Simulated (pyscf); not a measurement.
1,1-elimination: F–CH(F)–O–SiH₃ → F–C:–O–SiH₃ [singlet] + hydrogen fluoride (HF)

Gas phase, singlet surface, charge 0. Bonds broken: C2–F3, C2–H6. Bonds formed: F3–H6. Structures and frequencies: ωB97X-D3(BJ)/def2-SVP in PySCF.

Transition state (Å):

```xyz
9

F      0.6135     1.2931    -0.4567
C      0.9453     0.2825     0.3177
F      1.6204     1.1915     1.9491
O     -0.0605    -0.4395     0.6375
Si    -1.7364     0.0383     0.5677
H      1.9219     0.4113     1.0044
H     -2.1443     0.0686    -0.8572
H     -2.4242    -1.0369     1.3126
H     -1.8609     1.3625     1.2160
```

One imaginary mode, 1252i cm⁻¹; descent along it reached the two sides named, in the forms told below.

```csv
bond,change,reactant side (Å),saddle,product side
C2–F3,breaks,1.353,1.986,2.8
C2–H6,breaks,1.102,1.201,1.859
F3–H6,forms,2.006,1.262,0.944
```

Electronic energies relative to the reactant's lowest minimum found (kJ/mol):

| level | barrier | reaction energy | reverse barrier |
|---|---|---|---|
| ωB97X-D3(BJ)/def2-TZVP | 281.4 | +238.3 | 43.1 |
| PBE/def2-TZVP | 234.2 | +233.2 | 1.0 |
| r²SCAN/def2-TZVP | 257.0 | +249.1 | 7.9 |
| B3LYP-D3(BJ)/def2-TZVP | 258.5 | +231.3 | 27.2 |
| PBE0-D3(BJ)/def2-TZVP | 274.7 | +251.1 | 23.6 |
| M06-2X/def2-TZVP | 298.2 | +242.5 | 55.7 |
| ωB97M-D3(BJ)/def2-TZVP | 274.2 | +226.4 | 47.8 |
| HF/def2-TZVP | 338.6 | +224.3 | 114.3 |

With ωB97M-D3(BJ)/def2-TZVP energies and thermal terms (ideal gas, 1 atm, RRHO with modes under 100 cm⁻¹ raised to 100, one conformer, R ln 2 for rigid chiral ones), in kJ/mol:

| T (K) | ΔH‡ | ΔG‡ | ΔH | ΔG |
|---|---|---|---|---|
| 298 | 258.4 | 255.5 | +210.3 | +166.3 |
| 600 | 259.3 | 252.1 | +213.1 | +120.4 |
| 900 | 258.8 | 248.5 | +212.6 | +74.1 |
| 1200 | 257.7 | 245.2 | +210.4 | +28.2 |

On the product side the descent ends in a bound adduct, 44.6 kJ/mol under the separated species and 87.7 kJ/mol under the saddle at ωB97X-D3(BJ)/def2-TZVP. The same reactants have a lower exit, to O=CH–F + F–SiH₃ (barrier +128.5 kJ/mol at ωB97M-D3(BJ), against +274.2 kJ/mol here). One saddle was located; it need not be the lowest between these sides.
